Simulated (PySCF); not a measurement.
We consider rock-salt LiH, described by EOM-CCSD (GTH pseudopotentials, Gaussian basis, TZ basis; PySCF).

The same calculation (at a fixed cell, not relaxed at this level and not confirmed as the measured one, 8.511 Å³/atom) with different numerical settings; throughout: k mesh 2×2×2:

| run | orbitals correlated | gap over the k-points evaluated (eV) | rough time |
|---|---|---|---|
| 1 | 11 | 3.740 | 4 core-min |
| 2 | 24 | 3.830 | 8 core-min |
| 3 | 37 | 3.879 | 7 core-h |

In the column gap over the k-points evaluated (eV) the first row differs from the last by -0.139 and the next to last by -0.049.

The last row is no converged limit: the gaps come from one small k mesh, with no Madelung shift and no extrapolation to the infinite crystal, so their finite-size error can far exceed the differences between rows. They show the effect of the number of correlated orbitals, not the gap of bulk LiH. The times don't show how the method's cost grows with the number of orbitals: run 3 took far longer but peaked at only about 1 GiB of memory, against 4.9 GiB for run 2, which suggests that the two runs handled their data differently.
